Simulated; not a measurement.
Consider the ligand exchange at a P–N bond: `F/C=N/P` + `OCS` → `OCSP` + `N=CF`.

Program: an electronic-structure code. Geometries: PBE0-D4/def2-TZVP. ΔE: electronic, gas phase. CBS: MP2 limit from def2 TZ/QZ plus the TZ coupled-cluster correction, frozen cores. This one scheme is used for every species. Functionals use def2-TZVPP. HSE06 is defined as in plane-wave codes. Each species was taken in one conformer, which may not be the lowest.

CCSD(T)/CBS gives -0.50 eV.

Problem. Another level gave -0.47 eV. Which?
A. ωB97M-V/def2-TZVPP
B. HF/def2-TZVPP
C. SCS-MP2/def2-TZVPP
D. HSE06-D4/def2-TZVPP

Solution. A. ωB97M-V -0.47, HSE06-D4 -0.54, HF/def2-TZVPP -0.33, SCS-MP2/def2-TZVPP -0.42 eV.

Largest T1 diagnostic among the species: 0.014.

The D4 term adds −0.05 eV with B3LYP and −0.03 eV with PBE0; it sums over pairs of atoms, weighted by their polarisabilities, and B3LYP, whose exchange is more repulsive, gets the larger term. Leaving LDA and LC-ωPBE aside and taking each functional with its dispersion term where it has one, the values, not all of them listed here, spread over 0.16 eV, from revPBE-D4 to CAM-B3LYP-D4. From BLYP to BHLYP (50 % exact exchange), in def2-TZVPP and without D4, ΔE moves by +0.05 eV.

B3LYP here is the variant with VWN-RPA as its local correlation; programs differ in this.

CCSD(T)/CBS has its own doubt, a few kJ/mol and more with outer-core shells, so smaller differences from it don't rank the levels.

Wall-clock times of runs on species here (5 to 9 atoms): revPBE-D4/def2-TZVPP single point (4 runs), 0.65 to 4.3 s each; LC-wPBE/def2-TZVPP single point (4 runs), 0.8 to 6 s each; wB97M-V/def2-TZVPP single point (4 runs), 2.8 to 21 s each; PBE0-D4/def2-TZVP vibrational analysis (4 runs), 18 s to 4.5 min each. They ran on 2 threads of various Arm Neoverse and Intel Xeon processors. The hosts were shared with other jobs. The program was a development build.
